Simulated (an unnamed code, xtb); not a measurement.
# Redistribution: CH2ClF + CHF3O → CH3FO + CClF3

Species: CH2ClF `FCCl`, singlet; CHF3O `OC(F)(F)F`, singlet; CH3FO `OCF`, singlet; CClF3 `FC(F)(F)Cl`, singlet. The partners trade Cl for OH; both sit on C, so the bond types are kept.

Shapes, held fixed at every level: PBE0-D4/def2-TZVP. Flexible molecules stand in one conformer, not always the lowest. Programs: unnamed code, xtb 6.7.1. The zero-point and thermal change to 298 K, harmonic and unscaled (PBE0-D4/def2-TZVP), is +0.5 kJ/mol.

| level | kind | ΔH(298 K) (kJ/mol) | less CCSD(T)/CBS estimate | core time (sum over the molecules) |
| --- | --- | --- | --- | --- |
| GFN2-xTB | semi-empirical | +49.2 | +9.3 | – |
| HF/def2-TZVPP | Hartree–Fock | +52.6 | +12.7 | – |
| SPW92/def2-TZVPP | LDA | +35.5 | -4.4 | 5.3 s |
| B3LYP-D4/def2-TZVPP | global hybrid | +36.9 | -3.0 | 14 s |
| BHLYP-D4/def2-TZVPP | global hybrid | +43.7 | +3.8 | 11 s |
| r2SCAN0-D4/def2-TZVPP | global hybrid | +43.2 | +3.3 | 16 s |
| wB97X-V/def2-TZVPP | range-separated hybrid | +39.0 | -0.9 | 26 s |
| CCSD(T)/CBS estimate | coupled cluster or CI | +39.9 | 0.0 | 2.7 min |

The highest level, CCSD(T)/CBS estimate, gives ΔH(298 K) = +39.9 kJ/mol; the levels span +35.5 to +52.6. The column of differences is taken from that level and isn't an error. No measured value is set beside it here. The CBS estimate extrapolates MP2 from def2-TZVPP and def2-QZVPP and adds CCSD(T) − MP2 in the triple-zeta set, cores frozen. Core time is wall time times threads, on shared x86 and Arm servers, and rough.

Time and hardware: 49 of the runs behind this needed 1 to 4 threads of various AMD EPYC, Arm Neoverse and Intel Xeon processors (where recorded). Among them: PBE0-D4/def2-TZVP vibrational analysis in the unnamed code (4 runs, 5 to 6 atoms), 9.5 to 60 s each on 2 to 4 threads. Some hosts were shared, and the unnamed code was a development build.
